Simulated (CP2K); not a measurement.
# PM6 run of B2H2O (SMILES B1BO1), part 2 of 2

CP2K 2026.2.

## (3) The doublet anion

molecule.xyz

```xyz
5

B     -0.692620    -0.142080    -0.355400
B      0.610460     0.475000     0.167750
O      0.198480    -0.804800     0.453860
H     -1.691510    -0.536390    -0.788140
H      1.575180     1.008270     0.521930
```

calc.inp

```
&GLOBAL
    PROJECT_NAME calc
    RUN_TYPE ENERGY
    PRINT_LEVEL MEDIUM
&END GLOBAL

&FORCE_EVAL
    METHOD QUICKSTEP
    &DFT
        CHARGE -1
        MULTIPLICITY 2
        UKS T
        ! Quickstep
        &QS
            METHOD PM6
            EPS_DEFAULT 1.0E-10
            &SE
                &COULOMB
                    CUTOFF [angstrom] 50
                    RC_RANGE [angstrom] 0
                &END COULOMB
                &EXCHANGE
                    CUTOFF [angstrom] 50
                    RC_RANGE [angstrom] 0
                &END EXCHANGE
            &END SE
        &END QS
        ! cluster boundary conditions
        &POISSON
            PERIODIC NONE
            POISSON_SOLVER ANALYTIC
        &END POISSON
        ! SCF settings
        &SCF
            SCF_GUESS ATOMIC
            EPS_SCF 1.0E-07
            MAX_SCF 30
            &OT
                MINIMIZER DIIS
                PRECONDITIONER FULL_ALL
            &END OT
            &OUTER_SCF
                EPS_SCF 1.0E-07
                MAX_SCF 5
            &END OUTER_SCF
        &END SCF
        &PRINT
            &MOMENTS
                PERIODIC F
                REFERENCE COM
                MAX_MOMENT 1
            &END MOMENTS
            &MO_CUBES
                NLUMO 3
                NHOMO -1
                WRITE_CUBE F
            &END MO_CUBES
            &HIRSHFELD OFF
            &END HIRSHFELD
        &END PRINT
    &END DFT
    ! structure
    &SUBSYS
        ! box in angstrom
        &CELL
            ABC 19.3 17.8 17.3
            PERIODIC NONE
        &END CELL
        &TOPOLOGY
            COORD_FILE_NAME molecule.xyz
            COORD_FILE_FORMAT XYZ
            &CENTER_COORDINATES
            &END CENTER_COORDINATES
        &END TOPOLOGY
    &END SUBSYS
&END FORCE_EVAL
```

Command:

```console
$ OMP_NUM_THREADS=1 cp2k.psmp -i calc.inp > calc.out 2>&1
```

Log:

```text
CP2K| version string:                                       CP2K version 2026.2
 CP2K| Input file name                                                  calc.inp

 GLOBAL| Basis set file name                                           BASIS_SET
 GLOBAL| Potential file name                                           POTENTIAL
 GLOBAL| Coordinate file name                                       molecule.xyz
 GLOBAL| Method name                                                        CP2K
 GLOBAL| Project name                                                       calc
 GLOBAL| Run type                                                         ENERGY
 GLOBAL| FFT library                                                       FFTW3
 GLOBAL| Diagonalization library                                       ScaLAPACK
 GLOBAL| Global print level                                               MEDIUM
 GLOBAL| Total number of message passing processes                             1
 GLOBAL| Number of threads for this process                                    1
 GLOBAL| CPU model name                                                  UNKNOWN

 CELL| Volume [angstrom^3]:                                          5943.242000
 CELL| Vector a [angstrom]:      19.300     0.000     0.000   |a| =    19.300000
 CELL| Vector b [angstrom]:       0.000    17.800     0.000   |b| =    17.800000
 CELL| Vector c [angstrom]:       0.000     0.000    17.300   |c| =    17.300000
 CELL| Angle (b,c), alpha [degree]:                                    90.000000
 CELL| Angle (a,c), beta  [degree]:                                    90.000000
 CELL| Angle (a,b), gamma [degree]:                                    90.000000
 CELL| Numerically orthorhombic:                                             YES
 CELL| Periodicity                                                          NONE

 GENERATE|  Preliminary Number of Bonds generated:                             0
 GENERATE|  Achieved consistency in connectivity generation.

                                   2008 - 2015

 SEMIEMPIRICAL|                             Coulomb Integral cutoff/taper values
 SEMIEMPIRICAL| Cutoff [a.u.]                                             94.486
 SEMIEMPIRICAL| Taper  [a.u.]                                             94.486
 SEMIEMPIRICAL| Range  [a.u.]                                              0.000

 SEMIEMPIRICAL|                            Exchange Integral cutoff/taper values
 SEMIEMPIRICAL| Cutoff [a.u.]                                             94.486
 SEMIEMPIRICAL| Taper  [a.u.]                                             94.486
 SEMIEMPIRICAL| Range  [a.u.]                                              0.000

 ATOMIC KIND INFORMATION

  1. Atomic kind: B                                     Number of atoms:       2

     Orbital Basis Set                                              Boron_STO-6G

       Number of orbital shell sets:                                           2
       Number of orbital shells:                                               2
       Number of primitive Cartesian functions:                               12
       Number of Cartesian basis functions:                                    4
       Number of spherical basis functions:                                    4
       Norm type:                                                              2

     AE Potential information for                                          Boron
       Gaussian exponent of the core charge distribution:               2.974420
       Electronic configuration (s p d ...):                       2   1   0   0

  2. Atomic kind: O                                     Number of atoms:       1

     Orbital Basis Set                                             Oxygen_STO-6G

       Number of orbital shell sets:                                           2
       Number of orbital shells:                                               2
       Number of primitive Cartesian functions:                               12
       Number of Cartesian basis functions:                                    4
       Number of spherical basis functions:                                    4
       Norm type:                                                              2

     AE Potential information for                                         Oxygen
       Gaussian exponent of the core charge distribution:               3.753049
       Electronic configuration (s p d ...):                       2   4   0   0

  3. Atomic kind: H                                     Number of atoms:       2

     Orbital Basis Set                                           Hydrogen_STO-6G

       Number of orbital shell sets:                                           1
       Number of orbital shells:                                               1
       Number of primitive Cartesian functions:                                6
       Number of Cartesian basis functions:                                    1
       Number of spherical basis functions:                                    1
       Norm type:                                                              2

     AE Potential information for                                       Hydrogen
       Gaussian exponent of the core charge distribution:              12.500000
       Electronic configuration (s p d ...):                       1   0   0   0

 MOLECULE KIND INFORMATION

 All atoms are their own molecule, skipping detailed information

 TOTAL NUMBERS AND MAXIMUM NUMBERS

[... 81 lines left out ...]
  Step     Update method      Time    Convergence         Total energy    Change
[... 14 lines left out ...]
  Total energy [eV]:                                         -427.79813556069314
[... 2 lines left out ...]
  Heat of formation [kcal/mol]:                                -5.37729039335984
[... 1 line left out ...]
  outer SCF iter =    1 RMS gradient =   0.16E-02 energy =        -15.7212928904
[... 12 lines left out ...]
  Step     Update method      Time    Convergence         Total energy    Change
[... 14 lines left out ...]
  Total energy [eV]:                                         -427.89434584995979

  Atomic reference energy [eV]:                               427.56495419802491
  Heat of formation [kcal/mol]:                                -7.59595254669812

  outer SCF iter =    2 RMS gradient =   0.21E-02 energy =        -15.7248285536

  ----------------------------------- OT ---------------------------------------
  Minimizer      : DIIS                : direct inversion
                                         in the iterative subspace
                                         using   7 DIIS vectors
                                         safer DIIS on
  Preconditioner : FULL_ALL            : diagonalization, state selective
  Precond_solver : DEFAULT
  stepsize       :    0.15000000                  energy_gap     :    0.08000000
  eps_taylor     :   0.10000E-15                  max_taylor     :             4
  ----------------------------------- OT ---------------------------------------

  Step     Update method      Time    Convergence         Total energy    Change
  ------------------------------------------------------------------------------
     1 OT DIIS     0.15E+00    0.0     0.00203830       -15.7249620255 -1.33E-04
     2 OT SD       0.15E+00    0.0     0.00204986       -15.7250932719 -1.31E-04
     3 OT SD       0.15E+00    0.0     0.00206086       -15.7252259913 -1.33E-04
[... 26 lines of this table left out ...]
    30 OT DIIS     0.15E+00    0.0     0.00000432       -15.7353358140 -1.95E-08

  Leaving inner SCF loop after reaching    30 steps.

  Core-core repulsion energy [eV]:                            481.06988094182611
  Core Hamiltonian energy [eV]:                              -709.60283646729340
  Two-electron integral energy [eV]:                         -399.29461484133225
  Electronic energy [eV]:                                    -909.25014388795955

  Total energy [eV]:                                         -428.18026294613350

  Atomic reference energy [eV]:                               427.56495419802491
  Heat of formation [kcal/mol]:                               -14.18935794136377

  outer SCF iter =    3 RMS gradient =   0.43E-05 energy =        -15.7353358140

  ----------------------------------- OT ---------------------------------------
  Minimizer      : DIIS                : direct inversion
                                         in the iterative subspace
                                         using   7 DIIS vectors
                                         safer DIIS on
  Preconditioner : FULL_ALL            : diagonalization, state selective
  Precond_solver : DEFAULT
  stepsize       :    0.15000000                  energy_gap     :    0.08000000
  eps_taylor     :   0.10000E-15                  max_taylor     :             4
  ----------------------------------- OT ---------------------------------------

  Step     Update method      Time    Convergence         Total energy    Change
  ------------------------------------------------------------------------------
     1 OT DIIS     0.15E+00    0.0     0.00000408       -15.7353358157 -1.69E-09
     2 OT DIIS     0.15E+00    0.0     0.00000369       -15.7353358162 -4.99E-10
     3 OT DIIS     0.15E+00    0.0     0.00000234       -15.7353358182 -2.02E-09
[... 10 lines of this table left out ...]
    14 OT DIIS     0.15E+00    0.0     0.00000009       -15.7353358236 -1.11E-11

  *** SCF run converged in    14 steps ***

  Core-core repulsion energy [eV]:                            481.06988094182611
  Core Hamiltonian energy [eV]:                              -709.60282532302938
  Two-electron integral energy [eV]:                         -399.29463765506262
  Electronic energy [eV]:                                    -909.25014415056069

  Total energy [eV]:                                         -428.18026320873457

  Atomic reference energy [eV]:                               427.56495419802491
  Heat of formation [kcal/mol]:                               -14.18936399708981

  outer SCF iter =    4 RMS gradient =   0.90E-07 energy =        -15.7353358236
  outer SCF loop converged in   4 iterations or  104 steps

 POPULATION ANALYSIS

 # Atom  Element  Kind  Atomic population (alpha,beta)   Net charge  Spin moment
      1     B        1           1.884134     1.531669    -0.415803     0.352464
      2     B        1           1.889849     1.530825    -0.420674     0.359025
      3     O        2           3.379519     3.045409    -0.424927     0.334110
      4     H        3           0.423443     0.446129     0.130427    -0.022686
      5     H        3           0.423055     0.445968     0.130977    -0.022913
 # Total charge and spin         8.000000     7.000000    -1.000000

 SE_DIPOLE| Dipole type                                             non-periodic
 SE_DIPOLE| Moment [a.u.]          -0.08737284       0.37311879      -0.20752692
 SE_DIPOLE| Moment [Debye]         -0.22207958       0.94837329      -0.52748077
 SE_DIPOLE| Derivative [a.u.]       0.00000000       0.00000000       0.00000000

 *** WARNING in qs_scf_post_se.F:140 :: Printing of MO cube files not ***
 *** implemented for Semi-Empirical method.                           ***

 ENERGY| Total FORCE_EVAL ( QS ) energy [hartree]            -15.735335823634308

 MEMORY| Estimated peak process memory [MiB]                                 139

 -------------------------------------------------------------------------------
 ----                             MULTIGRID INFO                            ----
 -------------------------------------------------------------------------------
 total grid count     :           930              cutoff [a.u.]            1.00

 -------------------------------------------------------------------------------
 -                                                                             -
 -                                T I M I N G                                  -
 -                                                                             -
 -------------------------------------------------------------------------------
 SUBROUTINE                       CALLS  ASD         SELF TIME        TOTAL TIME
                                MAXIMUM       AVERAGE  MAXIMUM  AVERAGE  MAXIMUM
 CP2K                                 1  1.0    0.002    0.002    1.125    1.125
 qs_energies                          1  2.0    0.000    0.000    1.119    1.119
 scf_env_do_scf                       1  3.0    0.000    0.000    1.116    1.116
 scf_env_do_scf_inner_loop          104  4.0    0.004    0.004    1.092    1.092
 qs_scf_new_mos                     104  5.0    0.000    0.000    1.013    1.013
 qs_scf_loop_do_ot                  104  6.0    0.000    0.000    1.013    1.013
 ot_scf_mini                        104  7.0    0.001    0.001    0.970    0.970
 dbcsr_multiply_generic            4582 10.3    0.058    0.058    0.885    0.885
 ot_mini                            104  8.0    0.000    0.000    0.706    0.706
 qs_ot_get_derivative               208  9.0    0.001    0.001    0.556    0.556
 make_m2s                          9164 11.3    0.028    0.028    0.386    0.386
 multiply_cannon                   4582 11.3    0.143    0.143    0.232    0.232
 qs_ot_get_derivative_taylor        109 10.0    0.001    0.001    0.225    0.225
 make_images                       9164 12.3    0.076    0.076    0.206    0.206
 qs_ot_get_derivative_diag           99 10.0    0.001    0.001    0.202    0.202
 -------------------------------------------------------------------------------

 -------------------------------------------------------------------------------
```

Run time: 1.3 s. Hardware: 1 thread of Arm Neoverse V2, shared host.

## (4) Outcome

This closing draws on all 2 parts.

Level: PM6.

| quantity | value |
| --- | --- |
| singlet B2H2O: total energy | -15.72593 Eh |
| singlet B2H2O: dipole moment | 0.64 D |
| singlet B2H2O: HOMO energy | -9.34 eV |
| singlet B2H2O: LUMO energy | -0.12 eV |
| singlet B2H2O: HOMO–LUMO gap | 9.23 eV |
| singlet B2H2O: heat of formation | -8.3 kcal/mol |
| doublet anion: total energy | -15.73534 Eh |
| doublet anion: heat of formation | -14.2 kcal/mol |
| vertical electron affinity (to the doublet anion) | 0.256 eV |

What this shows: At fixed nuclei the extra electron is bound by 0.26 eV (5.9 kcal/mol). A minimal valence basis can't be trusted even for the sign of an electron affinity.
